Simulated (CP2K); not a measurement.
# C2H3O (acetyl radical) at U-r2SCAN/def2-TZVP

What is the vertical doublet–quartet gap of C2H3O (acetyl radical) at U-r2SCAN/def2-TZVP? 

The calculation is run with CP2K 2026.2.

2 further runs of the same task are left out: 2 that didn't finish.

### Step 1. Starting point

C2H3O has 6 atoms, charge 0, and is taken as a doublet. SMILES: `C[C]=O`. Geometry: relaxed at PBE0-D4/def2-TZVP.

Bond lengths: C1–C2 1.497 Å, C2–O3 1.175 Å, C1–H4 1.091 Å, C1–H5 1.094 Å, C1–H6 1.092 Å. Angles: C1–C2–O3 129.3°, C2–C1–H4 108.7°, C2–C1–H5 111.4°, C2–C1–H6 108.4°, H4–C1–H5 110.6°, H4–C1–H6 107.1°, H5–C1–H6 110.5°.

### Step 2. A single-point energy at U-r2SCAN/def2-TZVP

File qs.inp:

```
&GLOBAL
  PROJECT_NAME qs
  RUN_TYPE ENERGY
  PRINT_LEVEL MEDIUM
&END GLOBAL

&FORCE_EVAL
  METHOD Quickstep
  &DFT
    BASIS_SET_FILE_NAME ./def2_tzvp.basis
    POTENTIAL_FILE_NAME POTENTIAL
    MULTIPLICITY 2
    SPIN_POLARIZED T
    # Quickstep
    &QS
      METHOD GAPW
      EPS_DEFAULT 1.0E-10
    &END QS
    &MGRID
      CUTOFF 280
      REL_CUTOFF 50
      NGRIDS 4
    &END MGRID
    # isolated system
    &POISSON
      PERIODIC NONE
      POISSON_SOLVER MULTIPOLE
    &END POISSON
    # self-consistent field
    &SCF
      SCF_GUESS ATOMIC
      EPS_SCF 1.0E-06
      MAX_SCF 40
      &OT
        MINIMIZER DIIS
        PRECONDITIONER FULL_ALL
      &END OT
      &OUTER_SCF
        EPS_SCF 1.0E-06
        MAX_SCF 8
      &END OUTER_SCF
    &END SCF
    # functional
    &XC
      &XC_FUNCTIONAL
        &MGGA_X_R2SCAN
        &END MGGA_X_R2SCAN
        &MGGA_C_R2SCAN
        &END MGGA_C_R2SCAN
      &END XC_FUNCTIONAL
    &END XC
    &PRINT
      &MOMENTS
        PERIODIC F
        REFERENCE COM
        MAX_MOMENT 1
      &END MOMENTS
      &MO_CUBES
        NLUMO 1
        NHOMO -1
        WRITE_CUBE F
      &END MO_CUBES
      &LOWDIN ON
      &END LOWDIN
      &HIRSHFELD OFF
      &END HIRSHFELD
    &END PRINT
  &END DFT
  &SUBSYS
    &CELL
      ABC 8.7 9.4 9.3
      PERIODIC NONE
    &END CELL
    &COORD
      C     -0.150600     0.360900    -0.246200
      C     -0.095300    -0.937800     0.496900
      O      0.811800    -1.439800     1.050900
      H     -0.929700     0.983800     0.196900
      H      0.814100     0.875700    -0.222400
      H     -0.450200     0.157100    -1.276100
    &END COORD
    &TOPOLOGY
      &CENTER_COORDINATES
      &END CENTER_COORDINATES
    &END TOPOLOGY
    &KIND C
      BASIS_SET def2-TZVP
      POTENTIAL ALL
      LEBEDEV_GRID 194
      RADIAL_GRID 100
    &END KIND
    &KIND O
      BASIS_SET def2-TZVP
      POTENTIAL ALL
      LEBEDEV_GRID 194
      RADIAL_GRID 100
    &END KIND
    &KIND H
      BASIS_SET def2-TZVP
      POTENTIAL ALL
      LEBEDEV_GRID 194
      RADIAL_GRID 100
    &END KIND
  &END SUBSYS
&END FORCE_EVAL
```

The run is started by

```sh
$ OMP_NUM_THREADS=1 cp2k.psmp -i qs.inp > qs.out 2>&1
```

Output:

```text
CP2K| version string:                                       CP2K version 2026.2
[...]
 GLOBAL| Method name                                                        CP2K
[...]
 GLOBAL| Run type                                                         ENERGY
[...]
 DFT| Spin unrestricted (spin-polarized) Kohn-Sham calculation               UKS
 DFT| Multiplicity                                                             2
[...]
 DFT| Charge                                                                   0
[...]
 FUNCTIONAL| MGGA_X_R2SCAN:
[...]
 FUNCTIONAL| MGGA_C_R2SCAN:
[...]
 QS| Method:                                                                GAPW
[...]
 QS| Density cutoff [a.u.]:                                                140.0
[...]
 QS| Relative density cutoff [a.u.]:                                        25.0
[...]
                             - Atoms:                                          6
[...]
                             - Spherical basis functions:                    111
[...]
 Number of electrons:                                                         12
[...]
     1 OT DIIS     0.15E+00    2.7     0.16382785      -142.6566063992 -1.43E+02
[...]
     6 OT DIIS     0.15E+00    3.1     0.00000038      -153.1587479339 -1.25E-09
  *** SCF run converged in     6 steps ***
[...]
  Overlap energy of the core charge distribution:               0.00000708308457
  Self energy of the core charge distribution:               -135.36703534257913
  Core Hamiltonian energy:                                    -19.62959824144499
  Hartree energy:                                              43.48692952768629
  Exchange-correlation energy:                                 -7.58986879300476
[...]
                     Mulliken Population Analysis
 #  Atom  Element  Kind  Atomic population (alpha,beta) Net charge  Spin moment
       1     C        1         3.118703     3.091801    -0.210504     0.026901
       2     C        1         3.311305     2.655504     0.033191     0.655801
       3     O        2         4.223317     3.970476    -0.193793     0.252841
       4     H        3         0.433794     0.434905     0.131300    -0.001111
       5     H        3         0.479177     0.412420     0.108403     0.066757
       6     H        3         0.433704     0.434894     0.131402    -0.001190
 # Total charge and spin       12.000000    11.000000    -0.000000     1.000000
[...]
  Dipole moment [Debye]
    X= -0.7636214E+00 Y=  0.2036193E+01 Z= -0.1373520E+01  Total=      2.5721113
[...]
 WARNING : did not converge in ot_eigensolver
 number of iterations          299  exceeded maximum
 current gradient / target gradient   2.1697684538201888E-004  /    1.0000000000000001E-005
[...]
 HOMO - LUMO gap [eV] :    6.742106
 ENERGY| Total FORCE_EVAL ( QS ) energy [hartree]           -153.158747933930073
[...]
```

Run time: 2.4 min. Hardware: 1 thread of Arm Neoverse V1, shared host; peak memory 0.63 GiB.

### Step 3. The quartet at the same level

File run.inp:

```
&GLOBAL
  PROJECT_NAME run
  RUN_TYPE ENERGY
  PRINT_LEVEL MEDIUM
&END GLOBAL

&FORCE_EVAL
  METHOD QS
  &DFT
    BASIS_SET_FILE_NAME ./def2_tzvp.basis
    POTENTIAL_FILE_NAME POTENTIAL
    CHARGE 0
    MULTIPLICITY 4
    UKS T
    ! Quickstep
    &QS
      METHOD GAPW
      EPS_DEFAULT 1.0E-10
    &END QS
    ! real-space grids
    &MGRID
      CUTOFF 280
      REL_CUTOFF 50
      NGRIDS 4
    &END MGRID
    ! no periodic images
    &POISSON
      PERIODIC NONE
      POISSON_SOLVER MULTIPOLE
    &END POISSON
    &SCF
      SCF_GUESS ATOMIC
      EPS_SCF 1.0E-06
      MAX_SCF 40
      &OT ON
        MINIMIZER CG
        PRECONDITIONER FULL_SINGLE_INVERSE
        LINESEARCH 3PNT
      &END OT
      &OUTER_SCF
        EPS_SCF 1.0E-06
        MAX_SCF 10
      &END OUTER_SCF
    &END SCF
    ! functional
    &XC
      &XC_FUNCTIONAL
        &MGGA_X_R2SCAN
        &END MGGA_X_R2SCAN
        &MGGA_C_R2SCAN
        &END MGGA_C_R2SCAN
      &END XC_FUNCTIONAL
    &END XC
    &PRINT
      &MOMENTS
        PERIODIC F
        REFERENCE COM
        MAX_MOMENT 1
      &END MOMENTS
      &MO_CUBES
        NLUMO 1
        NHOMO -1
        WRITE_CUBE F
      &END MO_CUBES
      &LOWDIN ON
      &END LOWDIN
      &HIRSHFELD OFF
      &END HIRSHFELD
      &MO_MOLDEN ON
        NDIGITS 8
        NLUMO 1
      &END MO_MOLDEN
    &END PRINT
  &END DFT
  ! structure
  &SUBSYS
    ! box in angstrom
    &CELL
      ABC [angstrom] 8.7 9.4 9.3
      PERIODIC NONE
    &END CELL
    &COORD
      C      4.257200     5.288900     4.516400
      C      4.312500     3.990200     5.259500
      O      5.219600     3.488200     5.813500
      H      3.478100     5.911800     4.959500
      H      5.221900     5.803700     4.540200
      H      3.957600     5.085100     3.486500
    &END COORD
    &KIND C
      BASIS_SET def2-TZVP
      POTENTIAL ALL
      LEBEDEV_GRID 194
      RADIAL_GRID 100
    &END KIND
    &KIND O
      BASIS_SET def2-TZVP
      POTENTIAL ALL
      LEBEDEV_GRID 194
      RADIAL_GRID 100
    &END KIND
    &KIND H
      BASIS_SET def2-TZVP
      POTENTIAL ALL
      LEBEDEV_GRID 194
      RADIAL_GRID 100
    &END KIND
  &END SUBSYS
&END FORCE_EVAL
```

The run is started by

```sh
$ OMP_NUM_THREADS=1 cp2k.psmp -i run.inp -o run.out
```

Output:

```text
CP2K| version string:                                       CP2K version 2026.2
[...]
 GLOBAL| Method name                                                        CP2K
[...]
 GLOBAL| Run type                                                         ENERGY
[...]
 DFT| Spin unrestricted (spin-polarized) Kohn-Sham calculation               UKS
 DFT| Multiplicity                                                             4
[...]
 DFT| Charge                                                                   0
[...]
 FUNCTIONAL| MGGA_X_R2SCAN:
[...]
 FUNCTIONAL| MGGA_C_R2SCAN:
[...]
 QS| Method:                                                                GAPW
[...]
 QS| Density cutoff [a.u.]:                                                140.0
[...]
 QS| Relative density cutoff [a.u.]:                                        25.0
[...]
                             - Atoms:                                          6
[...]
                             - Spherical basis functions:                    111
[...]
 Number of electrons:                                                         13
[...]
     1 OT CG       0.64E-01    2.8     0.23306951      -142.9679048423 -1.43E+02
[...]
    16 OT CG       0.12E-01    3.0     0.00000094      -152.9320720311 -2.14E-11
  *** SCF run converged in    16 steps ***
[...]
  Overlap energy of the core charge distribution:               0.00000708308457
  Self energy of the core charge distribution:               -135.36703534257913
  Core Hamiltonian energy:                                    -19.23156008346583
  Hartree energy:                                              43.31996822049438
  Exchange-correlation energy:                                 -7.63632173640204
[...]
                     Mulliken Population Analysis
 #  Atom  Element  Kind  Atomic population (alpha,beta) Net charge  Spin moment
       1     C        1         3.091468     3.099673    -0.191141    -0.008206
       2     C        1         3.925521     2.206398    -0.131919     1.719123
       3     O        2         4.559865     3.492340    -0.052205     1.067524
       4     H        3         0.470795     0.402545     0.126660     0.068251
       5     H        3         0.480989     0.396496     0.122515     0.084493
       6     H        3         0.471363     0.402548     0.126090     0.068815
 # Total charge and spin       13.000000    10.000000     0.000000     3.000000
[...]
  Dipole moment [Debye]
    X= -0.2712102E+00 Y=  0.1367726E+01 Z= -0.8503861E+00  Total=      1.6332131
[...]
 HOMO - LUMO gap [eV] :    1.828994
 ENERGY| Total FORCE_EVAL ( QS ) energy [hartree]           -152.932072031051064
[...]
```

Wall time 18 min (1 thread of Arm Neoverse V1, shared host); peak memory 0.63 GiB.

### Step 4. Results

At U-r2SCAN/def2-TZVP:

| quantity | value |
| --- | --- |
| doublet: total energy | -153.15875 Eh |
| doublet: dipole moment | 2.57 D |
| doublet: HOMO energy (highest over α and β) | -4.60 eV |
| doublet: LUMO energy (lowest over α and β) | -2.12 eV |
| doublet: ⟨S²⟩ | 0.754 |
| quartet: total energy | -152.93207 Eh |
| quartet: dipole moment | 1.63 D |
| quartet: HOMO energy (highest over α and β) | -2.63 eV |
| quartet: ⟨S²⟩ | 3.759 |
| vertical energy of the quartet above the doublet | 6.168 eV |

In words: At this shape the quartet lies 6.17 eV (595 kJ/mol) above the doublet.
